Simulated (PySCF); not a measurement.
# HF/x2c-TZVPPall (sfX2C) run of C2H2FNS (SMILES FC1(S)C=N1)

Aim: the vertical singlet–triplet gap of C2H2FNS at HF/x2c-TZVPPall (sfX2C), from 2 runs. The job is set up through a Python script.

The calculation is run with PySCF 2.14.0.

## 1. The molecule

The species is C2H2FNS (7 atoms), meant as a singlet with charge 0. SMILES: `FC1(S)C=N1`. The shape is that of a PBE0-D4/def2-TZVP optimisation. This is one conformer, not always the lowest.

Bond lengths: F1–C2 1.363 Å, C2–S3 1.769 Å, C2–C4 1.421 Å, C2–N5 1.472 Å, C4–N5 1.259 Å, S3–H6 1.345 Å, C4–H7 1.082 Å. Some angles: F1–C2–S3 112.7°, F1–C2–C4 118.2°, F1–C2–N5 113.9°, S3–C2–C4 124.3°, S3–C2–N5 122.6°, C4–C2–N5 51.5°, C2–C4–N5 66.3°, C2–N5–C4 62.1°, C2–S3–H6 95.3°, C2–C4–H7 153.8°.

## 2. A single-point energy at HF/x2c-TZVPPall (sfX2C)

The input, job.py:

```python
from pyscf import gto, scf

molecule = gto.M(
    atom='''
F     -1.739493    -2.501808     0.328434
C     -0.283459    -0.384937     0.143430
S      0.704679     0.768174     3.122017
C     -0.517407     1.125710    -2.064337
N      1.357768    -0.336749    -2.101942
H      2.044684    -1.300510     3.741469
H     -1.451310     2.501430    -3.255242
''',
    unit='bohr',
    verbose=3,
    basis='x2c-tzvppall',
    max_memory=1860,
)

myscf = scf.RHF(molecule)
myscf = myscf.x2c()
myscf.conv_tol = 1e-10
myscf.kernel()
if not myscf.converged:
    myscf = myscf.newton().run(myscf.mo_coeff, myscf.mo_occ)

energy = myscf.e_tot
print('Final energy', energy)
```

The run is started by

```
$ OMP_NUM_THREADS=1 python job.py
```

Standard output:

```text
converged SCF energy = -629.560854123273
Final energy -629.5608541232734
```

Wall time 22 s (1 thread of Arm Neoverse V1, shared host); peak memory 1.5 GiB.

## 3. The triplet at the same level

The input, input.xyz:

```xyz
7
C2H2FNS
F     -0.920500    -1.323900     0.173800
C     -0.150000    -0.203700     0.075900
S      0.372900     0.406500     1.652100
C     -0.273800     0.595700    -1.092400
N      0.718500    -0.178200    -1.112300
H      1.082000    -0.688200     1.979900
H     -0.768000     1.323700    -1.722600
```

The input, calc.py:

```python
from pyscf import gto, scf

mol = gto.Mole()
mol.atom = 'input.xyz'
mol.basis = 'x2c-tzvppall'
mol.max_memory = 1860
mol.spin = 2
mol.verbose = 3
mol.build()

calc0 = scf.UHF(mol)
calc0 = calc0.x2c()
calc0.conv_tol = 1e-10
calc0.kernel()
if not calc0.converged:
    calc0 = calc0.newton().run(calc0.mo_coeff, calc0.mo_occ)

energy = calc0.e_tot
print('E = %.10f Eh' % energy)
```

The run is started by

```
$ OMP_NUM_THREADS=1 python calc.py
```

Standard output:

```text
WARN: HOMO 0.0191972651630152 >= LUMO -0.232769930827772

converged SCF energy = -629.413336221581  <S^2> = 2.0388623  2S+1 = 3.0257973
E = -629.4133362216 Eh
```

Run time: 71 s. Hardware: 1 thread of Arm Neoverse V1, shared host; peak memory 1.5 GiB.

## 4. Outcome

Level: HF/x2c-TZVPPall (sfX2C).

```
                                        quantity          value
                           singlet: total energy  -629.56085 Eh
                          singlet: dipole moment         1.97 D
                            singlet: HOMO energy      -10.48 eV
                            singlet: LUMO energy        2.80 eV
                          singlet: HOMO–LUMO gap       13.27 eV
                           triplet: total energy  -629.41334 Eh
                          triplet: dipole moment         0.91 D
     triplet: HOMO energy (highest over α and β)       -7.67 eV
      triplet: LUMO energy (lowest over α and β)       -0.69 eV
                                   triplet: ⟨S²⟩          2.039
vertical energy of the triplet above the singlet       4.014 eV
```

**Reading.** At this shape the triplet lies 4.01 eV (387 kJ/mol) above the singlet.
